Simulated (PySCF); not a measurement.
One of the candidates below gave these computed data.

| technique | computed result |
| --- | --- |
| Dipole | 1.35 D [PBE0/pcSseg-1] |
| 1H NMR | chemical shifts (computed TMS as zero) by class: 7.11 (1 H), 7.00 (1 H), 6.93 (1 H) ppm [GIAO PBE0/pcSseg-1] |
| 13C NMR | chemical shifts (computed TMS as zero) by class: 136.5 (1 C), 133.2 (1 C), 132.9 (1 C), 127.7 (1 C) ppm [GIAO PBE0/pcSseg-1] |
| NMR, other nuclei | isotropic shieldings of nuclei other than C and H, by class: 278 (1 S), 758 (1 Cl) ppm [GIAO PBE0/pcSseg-1] |
| Rotational structure | rotational constants A, B, C: 7.144, 1.505, 1.243 GHz [PBE0-D3(BJ)/def2-SVP] |

Electronic properties: PySCF, gas phase, density fitting. Levels stand in brackets. Geometry: PBE0-D3(BJ)/def2-SVP; no solvent, vibrations or thermal averaging. NMR classes are plain means over equivalent atoms (diastereotopic ones count apart unless rotation or inversion swaps them), as if these changed places fast.

**Question.** Which candidate is it?
A. `Clc1ccsc1`
B. `c1ccsc1`
C. `C=C=CCCl`
D. `Clc1cccs1`

**Answer.** A. It is `Clc1ccsc1`. Numbering: `[Cl:1][c:2]1[cH:3][cH:4][s:5][cH:6]1`. Its formula, C4H3ClS, gives 3 degrees of unsaturation: 1 ring and 2 π bonds in the structure found (Kekulé form). 4 carbons fall into 4 classes; from least to most shielded: aromatic C–Cl carbon [C2] (136.5 ppm), aromatic CH carbon [C3] (133.2 ppm), aromatic CH next to a ring sulfur [C4] (132.9 ppm), aromatic CH next to a ring sulfur [C6] (127.7 ppm). Hydrogen classes from least to most shielded: 1 H on an aromatic CH next to a ring sulfur, C4 (7.11 ppm), 1 H on an aromatic CH carbon, C3 (7.00 ppm), 1 H on an aromatic CH next to a ring sulfur, C6 (6.93 ppm). The other shieldings belong to: 278 ppm, thiophene-type sulfur [S5]; 758 ppm, aryl chlorine [Cl1]. The optimised geometry has point group Cs and is an asymmetric top.

The others, at the same levels:
- `Clc1cccs1` fails: its computed 13C shifts are 145.5 (1 C), 131.3 (1 C), 131.1 (1 C), 130.9 (1 C) ppm, rotational constant A is 5.382 GHz (against 7.144 GHz) and smallest rotational constant is 1.389 GHz (against 1.243 GHz).
- `c1ccsc1` fails: it has 4 hydrogens where the 1H data count 3; its computed 13C shifts are 132.8 (2 C), 131.4 (2 C) ppm, 1H shifts are 7.19 (2 H), 7.17 (2 H) ppm and rotational constant A is 8.045 GHz (against 7.144 GHz).
- `C=C=CCCl` fails: it has 5 hydrogens where the 1H data count 3; its computed 13C shifts are 223.4 (1 C), 95.5 (1 C), 81.5 (1 C), 49.1 (1 C) ppm, 1H shifts are 5.43 (1 H), 5.12 (2 H), 3.96 (2 H) ppm and rotational constant A is 16.570 GHz (against 7.144 GHz).

Each candidate is one conformer, not necessarily the lowest. Dipoles, sizes and rotational constants follow the conformer. The torsions of the flexible species, by atom-mapped SMILES:
- `[CH2:1]=[C:2]=[CH:3][CH2:4][Cl:5]`: C2–C3–C4–Cl5 122°

Wall time of the runs with 9 to 10 atoms in the input: PBE0/pcSseg-1 NMR shielding (4 runs), 9.2 to 14 s each; PBE0-D3(BJ)/def2-SVP geometry optimisation (4 runs), 15 to 25 s each. They ran on one thread of Intel Xeon at 2.3 GHz (where recorded). The times give a sense of scale, and aren't a controlled comparison. Some hosts were shared with other jobs.
